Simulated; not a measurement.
Pulling the pair apart

The pair of OH⁻ (SMILES [OH-], atoms 1–2) and OCS (SMILES O=C=S, atoms 3–5), both closed shells, in one local arrangement (a lower one may exist), relaxed at PBE0-D4/def2-TZVPD:

```
5
angstrom
O 0.3793 0.1006 -1.0019
H -0.5137 -0.1086 -1.3073
O 1.2435 0.2851 1.0302
C 0.2491 0.0553 0.3781
S -1.3582 -0.3325 0.9009
```

OCS is shifted rigidly along the line between the mean atom positions of the two fragments (negative: closer). Counterpoise interaction energies in kcal/mol. Computed with an electronic-structure code (basis: def2-TZVPPD); correlated methods freeze the cores. B3LYP uses VWN-RPA correlation.

```json
{"shift (Å)": "-0.14", "wB97M-V": "-98.45", "B3LYP-D4": "-91.66", "MP2": "-83.88"}
{"shift (Å)": "-0.07", "wB97M-V": "-106.19", "B3LYP-D4": "-99.66", "MP2": "-92.46"}
{"shift (Å)": "0.00", "wB97M-V": "-108.51", "B3LYP-D4": "-102.37", "MP2": "-95.56"}
{"shift (Å)": "0.07", "wB97M-V": "-107.35", "B3LYP-D4": "-101.71", "MP2": "-95.15"}
{"shift (Å)": "0.17", "wB97M-V": "-102.29", "B3LYP-D4": "-97.50", "MP2": "-91.16"}
{"shift (Å)": "0.35", "wB97M-V": "-88.52", "B3LYP-D4": "-85.61", "MP2": "-79.54"}
{"shift (Å)": "0.69", "wB97M-V": "-62.19", "B3LYP-D4": "-62.85", "MP2": "-56.94"}
{"shift (Å)": "1.39", "wB97M-V": "-29.41", "B3LYP-D4": "-34.26", "MP2": "-25.29"}
```

Task: What does CCSD(T) give at these shifts? (To be estimated.)

Result: The calculation gives: -86.11, -94.73, -97.83, -97.38, -93.24, -81.08, -57.42, -27.06 kcal/mol. For zero shift, CCSD(T) at an estimated basis limit (MP2 extrapolated from triple and quadruple zeta, plus CCSD(T) − MP2 in triple zeta) gives -103.06 kcal/mol. These are counterpoise interaction energies, counted from the two frozen fragments.

The T1 diagnostic stays at or below 0.035. The restricted Hartree–Fock reference is unstable towards an unrestricted one here.

For scale, one of the runs: CCSD(T)/def2-TZVPPD, 185 basis functions, launched by `dft run in.yaml --threads 2 --pin off --events-out ev --progress --plain --max-ram 5222MiB`. The run took 68 s on 2 CPU threads of an Arm Neoverse V1 (shared host), with 1.9 GiB of host memory at its peak.
